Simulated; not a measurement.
Basis-set extrapolation for C₃H₆OS (`C1CSCO1`) (PBE0-D4/def2-TZVP geometry, frozen core, the Gaussian-basis code of the program). Multiplicity 1, RHF reference.

```csv
,def2-TZVPP,def2-QZVPP
HF,-589.558066,-589.578200
MP2 correlation,-0.916416,-0.983322
CCSD(T) correlation,-0.999034,not run
```

Energies in hartree. Use E(X) = E(∞) + A·exp(−7.88·√X) for Hartree–Fock and E(X) = E(∞) + B·X^(−2.97) for correlation, with X = 3 and 4, and add CCSD(T) minus MP2 of the smaller set to the MP2 limit.

Problem. What is the CCSD(T) energy at the basis-set limit?

Solution. HF limit: -589.578200 + (-0.020134) × 0.13774 = -589.58097. MP2 limit: -0.983322 + (-0.066906) × 0.74074 = -1.03288. Higher-order term: -0.999034 − (-0.916416) = -0.08262. Total: -590.69647 hartree, 3.79 eV below CCSD(T)/def2-TZVPP.

Wall-clock times of runs on this molecule (11 atoms): PBE0-D4/def2-TZVPP single point, 5.5 s; CCSD(T)/def2-TZVPP single point, 3.2 min. They ran on 4 threads of Arm Neoverse V1. The hosts were shared, and the program was a development build.
